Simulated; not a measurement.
Input file:

```yaml
crystal:
  periodic: [false, false, false]
  atoms:
    - {symbol: Si, position_ang: [0.000000, 0.049312, 1.158451]}
    - {symbol: Al, position_ang: [0.000000, -0.101211, -1.313837]}
    - {symbol: H, position_ang: [0.000000, 1.430438, 1.723316]}
    - {symbol: H, position_ang: [1.198904, -0.658842, 1.694066]}
    - {symbol: H, position_ang: [-1.198904, -0.658842, 1.694066]}
    - {symbol: H, position_ang: [0.000000, 1.222494, -2.220719]}
basis:
  gaussian: {orbitals: cc-pVDZ}
magnetization: {spin_polarized: true, initial_magnetization: 1}
correlation: {method: bccd, electrons: outside_noble_gas}
accuracy: high
scf: {omitted_lower_state_checks: [cluster_reference]}
output: {forces: true}
```

```sh
$ dft run in.yaml --threads 1 --pin off --events-out ev --progress --plain --max-ram 2393MiB
```

(1) Roughly how long does this take on 1 thread of INTEL XEON PLATINUM 8581C, shared host, and how much host memory?

```
these checks for a lower state are left out or cut short: cluster_reference
1272 factors; integrals over basis functions are off by at most 3.6e-9 eV
mean field evaluation 1: about -14505.9048 eV, gradient 8.3e0 eV
mean field evaluation 2: about -14505.9118 eV, gradient 8.3e0 eV
mean field evaluation 4: about -14507.1129 eV, gradient 7.9e-1 eV
mean field evaluation 8: about -14507.1335 eV, gradient 1.3e-3 eV
mean field evaluation 16: about -14507.1307 eV, gradient 2.9e-1 eV
mean field -14507.13346227 eV, -533.1273214500 hartree, gradient 1.8e-8 eV, S^2 0.756598; 2 other end points of the search recorded, 0 dependent functions left out
10 core orbitals not correlated: weight in the atoms' cores, before any rotation towards them, 1.000 or more for the frozen orbitals, at most 0.000 for the correlated occupied ones
reference -14507.13346227 eV, -533.1273214500 hartree; 6, 5 occupied and 40, 41 virtual orbitals, 1272 factors
second order -4.17548953 eV of doubles, -0.00000000 eV of singles
cycle   1  -4.99750867 eV  change   -8.2e-1 eV  update   7.3e-2
cycle   2  -5.29561133 eV  change   -3.0e-1 eV  update   2.8e-2
cycle   3  -5.30411832 eV  change   -8.5e-3 eV  update   8.9e-3
cycle   4  -5.30121942 eV  change    2.9e-3 eV  update   3.4e-3
cycle   5  -5.30055197 eV  change    6.7e-4 eV  update   1.5e-3
cycle   6  -5.30047045 eV  change    8.2e-5 eV  update   6.5e-4
cycle   7  -5.30075812 eV  change   -2.9e-4 eV  update   3.0e-4
cycle   8  -5.30091664 eV  change   -1.6e-4 eV  update   1.1e-4
cycle   9  -5.30086816 eV  change    4.8e-5 eV  update   5.2e-5
cycle  10  -5.30086486 eV  change    3.3e-6 eV  update   2.4e-5
cycle  11  -5.30086206 eV  change    2.8e-6 eV  update   1.0e-5
cycle  12  -5.30086416 eV  change   -2.1e-6 eV  update   3.3e-6
cycle  13  -5.30086271 eV  change    1.4e-6 eV  update   1.3e-6
cycle  14  -5.30086150 eV  change    1.2e-6 eV  update   4.7e-7
cycle  15  -5.30086148 eV  change    1.9e-8 eV  update   1.6e-7
cycle  16  -5.30086159 eV  change   -1.2e-7 eV  update   7.9e-8
cycle  17  -5.30086163 eV  change   -3.7e-8 eV  update   4.2e-8
cycle  18  -5.30086164 eV  change   -1.2e-8 eV  update   2.6e-8
cycle  19  -5.30086154 eV  change    1.1e-7 eV  update   8.5e-8
cycle  20  -5.30086152 eV  change    1.9e-8 eV  update   2.8e-8
cycle  21  -5.30086151 eV  change    2.4e-9 eV  update   8.9e-9
cycle  22  -5.30086151 eV  change   6.4e-10 eV  update   3.6e-9
cycle  23  -5.30086151 eV  change   6.1e-10 eV  update   1.3e-9
the calculation of the forces begins
Total energy: -14512.43432378 eV, -533.3221245176 hartree
Atom 0 at     0.000000     0.049312     1.158451 Å, force    -0.000000    -0.008223     0.123344 eV/Å
Atom 1 at     0.000000    -0.101211    -1.313837 Å, force    -0.000000     0.010568    -0.204162 eV/Å
Atom 2 at     0.000000     1.430438     1.723316 Å, force    -0.000000     0.085070     0.016398 eV/Å
Atom 3 at     1.198904    -0.658842     1.694066 Å, force     0.082857    -0.045116     0.043819 eV/Å
Atom 4 at    -1.198904    -0.658842     1.694066 Å, force    -0.082857    -0.045116     0.043819 eV/Å
Atom 5 at     0.000000     1.222494    -2.220719 Å, force     0.000000     0.002816    -0.023218 eV/Å
Dipole moment:     0.000000    -0.058140    -0.111822 e Å
Checks for a lower state left out: cluster_reference
```

Forces (eV/Å):
```
Si   0.000 -0.008  0.123
Al   0.000  0.011 -0.204
H    0.000  0.085  0.016
H    0.083 -0.045  0.044
H   -0.083 -0.045  0.044
H    0.000  0.003 -0.023
```

Answers

(1) 13 s wall and 0.47 GiB.

Hardware used: one thread of Intel Xeon Platinum 8581C. The machine was shared with other jobs. The program was a development build.
